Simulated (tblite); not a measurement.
# IPEA1-xTB run of SiPH5F+ (SMILES F[SiH2][PH3+])

What is the vertical singlet–triplet gap of SiPH5F+ at IPEA1-xTB? 

The results are computed with tblite 0.8.0.

6 further runs of the same task are left out: 6 set aside as unsound or not needed.

## (1) The structure to begin with

SiPH5F+: 8 atoms, total charge +1, spin state singlet. SMILES: `F[SiH2][PH3+]`. The shape is that of a GFN2-xTB optimisation.

Bond lengths: F1–Si2 1.586 Å, Si2–P3 2.356 Å, Si2–H4 1.449 Å, Si2–H5 1.449 Å, P3–H6 1.378 Å, P3–H7 1.376 Å, P3–H8 1.378 Å. Some angles: F1–Si2–P3 98.5°, F1–Si2–H4 109.4°, F1–Si2–H5 109.5°, P3–Si2–H4 104.5°, P3–Si2–H5 104.6°, Si2–P3–H6 117.4°, Si2–P3–H7 115.8°, Si2–P3–H8 117.2°, H4–Si2–H5 126.5°, H6–P3–H7 101.4°.

## (2) Energy and gradient at IPEA1-xTB

Input file job.py:

```python
import json
import numpy as np
from tblite.interface import Calculator

symbols = ["F", "Si", "P", "H", "H", "H", "H", "H"]
numbers = np.array([9, 14, 15, 1, 1, 1, 1, 1])
positions = np.array([  # bohr
    [-3.168050, 2.523332, -0.230112],
    [-1.010059, 1.224316, -1.855295],
    [0.966104, -1.080073, 1.400967],
    [-2.117306, -0.688427, -3.472939],
    [0.839889, 3.104555, -2.589359],
    [1.968943, 0.273595, 3.387750],
    [3.004891, -2.527036, 0.686462],
    [-0.484393, -2.830224, 2.672526],
])

calculator = Calculator("IPEA1-xTB", numbers, positions, charge=1, uhf=0)
calculator.set("verbosity", 0)
calculator.set("accuracy", 0.1)
calculator.add("spin-polarization", 1.0)
wfn = calculator.singlepoint()

print(f"E(total): {wfn.get('energy') * 627.5095:.8f} kcal/mol")
eps = np.atleast_2d(wfn.get("orbital-energies")) * 27.211386
occ = np.atleast_2d(wfn.get("orbital-occupations"))
filled = occ.sum(axis=0) if eps.shape[0] == 1 else occ[0]
homo = np.nonzero(filled > 0.5)[0].max()
print("  MO   occupation   energy/eV")
for i in range(max(0, homo - 4), min(eps.shape[1], homo + 5)):
    print(f"{i + 1:4d} {filled[i]:10.4f} {eps[0, i]:12.4f}")
mu = wfn.get("dipole") * 2.541746
print(f"dipole: {np.linalg.norm(mu):.4f} D, components " + " ".join(f"{c:.4f}" for c in mu))
q = wfn.get("charges")
g = wfn.get("gradient")
print("atom     charge      dE/dx        dE/dy        dE/dz   (Eh/bohr)")
for i, s in enumerate(symbols):
    print(f"{s:<2}{i + 1:<3} {q[i]:9.4f} {g[i, 0]:12.7f} {g[i, 1]:12.7f} {g[i, 2]:12.7f}")
print(f"gradient norm {np.linalg.norm(g):.6f} Eh/bohr")
out = {k: np.asarray(wfn.get(k)).tolist() for k in ("energy", "gradient", "charges", "dipole", "orbital-energies", "orbital-occupations")}
out.update(symbols=symbols, positions=(positions * 0.529177210903).tolist())
json.dump(out, open("results.json", "w"))
```

The run is started by

```bash
python job.py
```

Standard output:

```text
E(total): -7723.94503822 kcal/mol
  MO   occupation   energy/eV
   6     1.0000     -19.4631
   7     1.0000     -19.0726
   8     1.0000     -19.0354
   9     1.0000     -17.4287
  10     1.0000     -17.2239
  11     0.0000     -11.3345
  12     0.0000     -11.2417
  13     0.0000     -10.3282
  14     0.0000      -9.9518
dipole: 2.5473 D, components 2.0007 -1.5734 0.1012
atom     charge      dE/dx        dE/dy        dE/dz   (Eh/bohr)
F 1     -0.0978   -0.0100569    0.0055879    0.0091840
Si2      0.4814    0.0039198    0.0008549   -0.0153099
P 3      0.0880   -0.0014143    0.0007976    0.0011013
H 4      0.0343   -0.0072418   -0.0108280   -0.0047100
H 5      0.0345    0.0091679    0.0101712    0.0001986
H 6      0.1540    0.0041755    0.0043056    0.0077113
H 7      0.1517    0.0060716   -0.0040548   -0.0032778
H 8      0.1539   -0.0046218   -0.0068345    0.0051025
gradient norm 0.033227 Eh/bohr
```

Run time: 0.18 s. Hardware: 1 thread of Intel Xeon at 2.70GHz, shared host.

## (3) The triplet, same level

Input file script.py:

```python
"""IPEA1-xTB energy and gradient"""
import json
import numpy as np
from tblite.interface import Calculator

symbols = ["F", "Si", "P", "H", "H", "H", "H", "H"]
numbers = np.array([9, 14, 15, 1, 1, 1, 1, 1])
positions = np.array([
    [-1.676460, 1.335290, -0.121770],
    [-0.534500, 0.647880, -0.981780],
    [0.511240, -0.571550, 0.741360],
    [-1.120430, -0.364300, -1.837800],
    [0.444450, 1.642860, -1.370230],
    [1.041920, 0.144780, 1.792720],
    [1.590120, -1.337250, 0.363260],
    [-0.256330, -1.497690, 1.414240],
]) / 0.5291772  # angstrom to bohr

calculator = Calculator("IPEA1-xTB", numbers, positions, charge=1, uhf=2)
calculator.set("verbosity", 0)
calculator.set("accuracy", 0.1)
calculator.add("spin-polarization", 1.0)
wfn = calculator.singlepoint()

print(f"E(total): {wfn.get('energy'):.8f} Eh")
eps = np.atleast_2d(wfn.get("orbital-energies")) * 27.211386
occ = np.atleast_2d(wfn.get("orbital-occupations"))
filled = occ.sum(axis=0) if eps.shape[0] == 1 else occ[0]
homo = np.nonzero(filled > 0.5)[0].max()
print(f"HOMO {eps[0, homo]:.4f} eV")
if homo + 1 < eps.shape[1]:
    print(f"LUMO {eps[0, homo + 1]:.4f} eV, gap {eps[0, homo + 1] - eps[0, homo]:.4f} eV")
mu = wfn.get("dipole") * 2.541746
print(f"dipole: {np.linalg.norm(mu):.4f} D, components " + " ".join(f"{c:.4f}" for c in mu))
q = wfn.get("charges")
g = wfn.get("gradient")
print("atom     charge      dE/dx        dE/dy        dE/dz   (Eh/bohr)")
for i, s in enumerate(symbols):
    print(f"{s:<2}{i + 1:<3} {q[i]:9.4f} {g[i, 0]:12.7f} {g[i, 1]:12.7f} {g[i, 2]:12.7f}")
print(f"gradient norm {np.linalg.norm(g):.6f} Eh/bohr")
out = {k: np.asarray(wfn.get(k)).tolist() for k in ("energy", "gradient", "charges", "dipole", "orbital-energies", "orbital-occupations")}
out.update(symbols=symbols, positions=(positions * 0.529177210903).tolist())
json.dump(out, open("results.json", "w"))
```

The run is started by

```bash
python script.py
```

Standard output:

```text
E(total): -12.09378761 Eh
HOMO -11.1911 eV
LUMO -11.0932 eV, gap 0.0979 eV
dipole: 2.6439 D, components 2.0706 -1.6412 0.0947
atom     charge      dE/dx        dE/dy        dE/dz   (Eh/bohr)
F 1     -0.1124   -0.0037224    0.0018619    0.0045249
Si2      0.4350   -0.0113130    0.0099011   -0.0037294
P 3      0.1381    0.0236293   -0.0154175   -0.0140953
H 4      0.0651   -0.0029901   -0.0092184   -0.0047940
H 5      0.0644    0.0087965    0.0060260   -0.0012882
H 6      0.1420   -0.0052066   -0.0020191    0.0044916
H 7      0.1259   -0.0088383    0.0048731    0.0089954
H 8      0.1420   -0.0003553    0.0039928    0.0058949
gradient norm 0.042304 Eh/bohr
```

Wall time 0.3 s (1 thread of Intel Xeon at 2.70GHz, shared host).

## (4) Results

Level: IPEA1-xTB.

| quantity | value |
| --- | --- |
| singlet: total energy | -12.30889 Eh |
| singlet: HOMO energy | -17.22 eV |
| singlet: LUMO energy | -11.33 eV |
| singlet: HOMO–LUMO gap | 5.89 eV |
| singlet: largest force on an atom | 0.814 eV/Å |
| triplet: total energy | -12.09379 Eh |
| triplet: HOMO energy (as the program lists it) | -11.19 eV |
| triplet: LUMO energy (as the program lists it) | -11.09 eV |
| triplet: largest force on an atom | 1.622 eV/Å |
| vertical energy of the triplet above the singlet | 5.853 eV |

In words: At this shape the triplet lies 5.85 eV (565 kJ/mol) above the singlet. The largest force (singlet) is 0.81 eV/Å: the shape isn't a stationary point for this species at this level. Mulliken charges (singlet) run from -0.10 on F1 to +0.48 on Si2.
